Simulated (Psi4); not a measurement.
**SCAN/def2-TZVPD (sweep point 4) run of BNH4 (SMILES BN)**

Aim: the vertical electron affinity of BNH4 at SCAN/def2-TZVPD (sweep point 4), from 2 runs. 

The results are computed with Psi4 1.11.

5 further runs of the same task are left out: 1 that didn't finish, 4 set aside as unsound or not needed.

## Step 1: The system as given

BNH4 has 6 atoms, charge 0, and is taken as a singlet. As SMILES, `BN`. The shape is that of a PBE0-D4/def2-TZVP optimisation.

Bond lengths: B1–N2 1.385 Å, B1–H3 1.197 Å, B1–H4 1.197 Å, N2–H5 1.006 Å, N2–H6 1.006 Å. Angles: B1–N2–H5 123.2°, B1–N2–H6 123.2°, N2–B1–H3 119.0°, N2–B1–H4 119.0°, H5–N2–H6 113.5°, H3–B1–H4 122.0°.

## Step 2: A single-point energy at SCAN/def2-TZVPD (sweep point 4)

Input file calc.in:

```
memory 1600 mb

molecule geom {
  B     -0.24226289    -1.28425787    -0.04837699
  N      0.27608899     1.28010048     0.02040904
  H      0.42670016    -2.58514534     1.67713194
  H     -1.34548500    -2.13293388    -1.83152256
  H     -0.22979070     2.48253321    -1.36211459
  H      1.19430691     2.11913888     1.45754576
  units bohr
  symmetry c1
}

set {
  basis def2-TZVPD
  reference rks
  puream true
  scf_type pk
  dft_radial_points 50
  dft_spherical_points 194
}

e_tot, wfn = energy('scan', return_wfn=True)
print_variables()
```

Started as:

```
psi4 calc.in calc.out -n 1
```

calc.out:

```text
[...]
  Running in c1 symmetry.
[...]
  Nuclear repulsion =   32.316093054913715
[...]
  Multiplicity = 1
[...]
  Nalpha       = 8
  Nbeta        = 8
[...]
    Number of basis functions: 110
[...]
   @RKS iter   1:   -81.68871312213705   -2.71610e-01   8.18229e-03 ADIIS/DIIS
[...]
   @RKS iter   8:   -82.03165411223367   -2.60938e-08   3.58653e-07 DIIS
[...]
    Orbital Energies [Eh]
    ---------------------
    Doubly Occupied:
       1A    -14.158228     2A     -6.611898     3A     -0.841584
       4A     -0.492653     5A     -0.483356     6A     -0.361071
       7A     -0.288733     8A     -0.280843
[...]
  @RKS Final Energy:   -82.03165411223367
   => Energetics <=
    Nuclear Repulsion Energy =             32.3160930549137149
    One-Electron Energy =                -173.5180836392849812
    Two-Electron Energy =                  71.6177056609766964
    DFT Exchange-Correlation Energy =     -12.4473691888391045
    Empirical Dispersion Energy =           0.0000000000000000
    VV10 Nonlocal Energy =                  0.0000000000000000
    Total Energy =                        -82.0316541122336673
[...]
 Multipole Moments:
 ------------------------------------------------------------------------------------
     Multipole            Electronic (a.u.)      Nuclear  (a.u.)        Total (a.u.)
 ------------------------------------------------------------------------------------
 L = 1.  Multiply by 2.5417464519 to convert [e a0] to [Debye]
 Dipole X            :          0.0728506            0.0811556            0.1540062
 Dipole Y            :          0.3607712            0.4016450            0.7624162
 Dipole Z            :          0.0097052            0.0107185            0.0204237
 Magnitude           :                                                    0.7780832
[...]
```

Wall time 9.6 s (1 thread of Intel Xeon Platinum 8488C (Sapphire Rapids), shared host); peak memory 0.51 GiB.

## Step 3: The doublet anion

Input file job.inp:

```
memory 1600 mb

molecule molecule1 {
  -1 2
  B     -0.24226289    -1.28425787    -0.04837699
  N      0.27608899     1.28010048     0.02040904
  H      0.42670016    -2.58514534     1.67713194
  H     -1.34548500    -2.13293388    -1.83152256
  H     -0.22979070     2.48253321    -1.36211459
  H      1.19430691     2.11913888     1.45754576
  units au
  symmetry c1
}

set basis def2-TZVPD
set reference uks
set puream true
set scf_type pk
set dft_radial_points 50
set dft_spherical_points 194
set maxiter 150

result, w = energy('scan', return_wfn=True)
```

Started as:

```
psi4 -n 1 job.inp job.out
```

job.out:

```text
[...]
  Running in c1 symmetry.
[...]
  Nuclear repulsion =   32.316093054913715
[...]
  Multiplicity = 2
[...]
  Nalpha       = 9
  Nbeta        = 8
[...]
    Number of basis functions: 110
[...]
   @UKS iter   1:   -81.33472207004792    8.23813e-02   1.00296e-02 ADIIS/DIIS
[...]
   @UKS iter  11:   -81.99478647807230   -2.47545e-08   2.01208e-07 DIIS
[...]
   @S^2 Observed:                7.503392372E-01
[...]
    Orbital Energies [Eh]
    ---------------------
    Alpha Occupied:
       1A    -14.002229     2A     -6.461925     3A     -0.685376
       4A     -0.340394     5A     -0.326339     6A     -0.214673
       7A     -0.141354     8A     -0.126288     9A      0.081934
    Alpha Virtual:
      10A      0.123484    11A      0.124698    12A      0.146329
      13A      0.186539    14A      0.204887    15A      0.206944
      16A      0.209542    17A      0.224838    18A      0.268744
      19A      0.269568    20A      0.273966    21A      0.284968
      22A      0.329150    23A      0.341565    24A      0.347761
      25A      0.348673    26A      0.372552    27A      0.381701
[...]
  @UKS Final Energy:   -81.99478647807230
   => Energetics <=
    Nuclear Repulsion Energy =             32.3160930549137149
    One-Electron Energy =                -175.9257904342792358
    Two-Electron Energy =                  74.1438858608316735
    DFT Exchange-Correlation Energy =     -12.5289749595384645
    Empirical Dispersion Energy =           0.0000000000000000
    VV10 Nonlocal Energy =                  0.0000000000000000
    Total Energy =                        -81.9947864780722995
[...]
 Multipole Moments:
 ------------------------------------------------------------------------------------
     Multipole            Electronic (a.u.)      Nuclear  (a.u.)        Total (a.u.)
 ------------------------------------------------------------------------------------
 L = 1.  Multiply by 2.5417464519 to convert [e a0] to [Debye]
 Dipole X            :          0.0693546            0.0811556            0.1505102
 Dipole Y            :          0.3421711            0.4016450            0.7438161
 Dipole Z            :          0.0093226            0.0107185            0.0200411
 Magnitude           :                                                    0.7591557
[...]
```

Run time: 17 s. Hardware: 1 thread of Intel Xeon Platinum 8488C (Sapphire Rapids), shared host; peak memory 0.51 GiB.

## Step 4: Outcome

At SCAN/def2-TZVPD (sweep point 4):

| quantity | value |
| --- | --- |
| singlet BNH4: total energy | -82.03165 Eh |
| singlet BNH4: dipole moment | 1.98 D |
| singlet BNH4: HOMO energy | -7.64 eV |
| singlet BNH4: LUMO energy | -0.44 eV |
| singlet BNH4: HOMO–LUMO gap | 7.20 eV |
| doublet anion: total energy | -81.99479 Eh |
| doublet anion: HOMO energy (highest over α and β) | 2.23 eV |
| doublet anion: LUMO energy (lowest over α and β) | 3.12 eV |
| doublet anion: ⟨S²⟩ | 0.750 |
| vertical electron affinity (to the doublet anion) | -1.003 eV |

In words: The anion lies 1.00 eV (23 kcal/mol) above the neutral: the electron isn't bound at this level, and such a value depends on the basis. The HOMO (doublet anion) lies at positive energy, 2.23 eV, as semi-local functionals often give for anions; only total energies tell whether the electron is bound.
